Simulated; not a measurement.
`COCO` + `PS` → `OCSP` + CH₃OH  (substitution at a C–O bond)

Computed with an electronic-structure code on PBE0-D4/def2-TZVP structures; ΔE is electronic, products minus reactants. CBS: MP2 limit from def2 TZ/QZ plus the TZ coupled-cluster correction, frozen cores. This one scheme is used for every species. Functionals use def2-TZVPP. B3LYP here is the variant with VWN-RPA as its local correlation; programs differ in this. One conformer a species, not always the lowest.

```tsv
level	ΔE (kJ/mol)
r2SCAN-D4	5.0
PBE0-D4	2.8
B3LYP-D4	5.4
ωB97X-V	10.7
PBE	2.4
r2SCAN	5.7
PBE0	5.6
HF/def2-TZVPP	23.1
```

Task: What does CCSD(T)/CBS give? (Estimate.)

Result: Computed: +3.2 kJ/mol. The listed levels differ from it by 1.8, -0.4, 2.2, 7.5, -0.8, 2.5, 2.4, 19.9 kJ/mol.

Largest T1 diagnostic among the species: 0.013.

The D4 term adds −5.2 kJ/mol with B3LYP and −2.8 kJ/mol with PBE0; it sums over pairs of atoms, weighted by their polarisabilities, and B3LYP, whose exchange is more repulsive, gets the larger term. In def2-TZVPP, CCSD(T) changes the Hartree–Fock value by −13.6 kJ/mol (the triples alone add −3.0 kJ/mol) and MP2 changes it by −19.5 kJ/mol.

CCSD(T)/CBS has its own doubt, a few kJ/mol and more with outer-core shells, so smaller differences from it don't rank the levels.

Wall times of runs on species here (5 to 10 atoms): PBE0-D4/def2-TZVPP single point (4 runs), 1.1 to 7 s each; PBE0-D4/def2-TZVP vibrational analysis (3 runs), 20 s to 4.5 min each. They ran on 2 threads of various AMD EPYC, Arm Neoverse and Intel Xeon processors (where recorded). Some hosts were shared with other jobs. The program was a development build.
